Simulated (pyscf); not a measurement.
Thermochemistry of product channels of •O–Si(F)(F)–F (SMILES [O][Si](F)(F)F) + F–C:–F (SMILES F[C]F) [singlet] on the doublet surface, in kcal/mol, from ωB97M-D3(BJ)/def2-TZVP energies (ideal gas, 1 atm, RRHO with modes under 100 cm⁻¹ raised to 100, one conformer, R ln 2 for chiral ones without a mode under 150 cm⁻¹). PySCF, gas phase, ωB97X-D3(BJ)/def2-SVP geometries.

| products | ΔE | ΔH(298 K) | ΔG(900 K) | ΔG(1200 K) |
|---|---|---|---|---|
| O=C(F)–F (SMILES O=C(F)F) + F–Si•(F)–F (SMILES F[Si](F)F) | … | -39.9 | -35.7 | -34.0 |
| O (SMILES [O]) [triplet] + F–C•(F)–Si(F)(F)–F (SMILES F[C](F)[Si](F)(F)F) | +58.2 | +58.9 | +65.7 | … |

Q: Complete the blanks.

A: 
- O=C(F)–F (SMILES O=C(F)F) + F–Si•(F)–F (SMILES F[Si](F)F), ΔE: -41.8
- O (SMILES [O]) [triplet] + F–C•(F)–Si(F)(F)–F (SMILES F[C](F)[Si](F)(F)F), ΔG(1200 K): +67.2

These are energies of the channels, which say nothing of barriers. Left out: orbital degeneracy and the spin-orbit lowering of O.
